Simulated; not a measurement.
System: antifluorite Na₂Se. Method: Hartree–Fock (plane waves, PAW).

Numerical settings: plane-wave cutoff 460 eV, 6×6×6 k mesh, Fermi–Dirac smearing 0.01 eV, scalar-relativistic PAW data made under PBE.

Computed at the level's own relaxed cell.

What does this level give for the band gap, lattice parameter a and bulk modulus B0?


- band gap = 8.50 eV (on the SCF k mesh) (direct)
- lattice parameter a = 6.940 Å
- bulk modulus B0 = 23.6 GPa

Note: the volume lies 6 % above that of the published cell.

Spin–orbit coupling is not included.

Cost on a shared machine: around 19 core-minutes (rough).
